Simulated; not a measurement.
**How the surface energy of the (100) face of bcc Fe moves with the method**

No measured value is used here.

```tsv
level (code)	value (J/m²)
LDA	3.45
PBE	2.58
r²SCAN	…
```

### Question
Complete the blanks.

### Answer

- r²SCAN, value (J/m²): 2.35

Computed faces are unreconstructed. Each level is taken at its own relaxed cell. The program's density-functional and Hartree–Fock values are scalar-relativistic unless marked +SOC, with PAW data made under PBE.
